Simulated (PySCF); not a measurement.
Q: Write Cartesian coordinates for InChI=1S/C5H6/c1-3-5-4-2/h4H,1H2,2H3 as optimised with PBE0-D3(BJ)/def2-TZVP.

A: 
```
atom  x, y, z in Å
C1     2.867    0.104    0.016
C2     1.565    0.260   -0.016
C3     0.310    0.408   -0.048
C4    -0.994    0.559   -0.080
C5    -1.982   -0.555    0.007
H6     3.538    0.954   -0.051
H7     3.314   -0.879    0.112
H8    -1.392    1.568   -0.178
H9    -1.486   -1.520    0.103
H10   -2.646   -0.414    0.865
H11   -2.618   -0.575   -0.884
```

Any rigid rotation of these coordinates is as good. Atoms count from 1 in this order. The 5 heavy atoms lie in one plane (0.000 Å rms). The 4 C–C bonds span 1.264 Å (C2=C3, drawn double) to 1.492 Å (C4–C5, drawn single), a spread of 0.228 Å.

Bonds between heavy atoms (Å): C1=C2 1.311, C2=C3 1.264, C3=C4 1.313, C4–C5 1.492.

The calculation used PySCF, PBE0-D3(BJ)/def2-TZVP geometry optimisation, gas phase.

Point group: Cs (tolerance 0.08 Å). Stationary, but not proved a minimum.

Time and hardware: the PBE0-D3(BJ)/def2-TZVP geometry optimisation behind this (11 atoms in its input) needed 24 s (wall time) on one thread of Intel Xeon Platinum 8488C, with a peak memory of 0.79 GiB. The host was shared with other jobs.
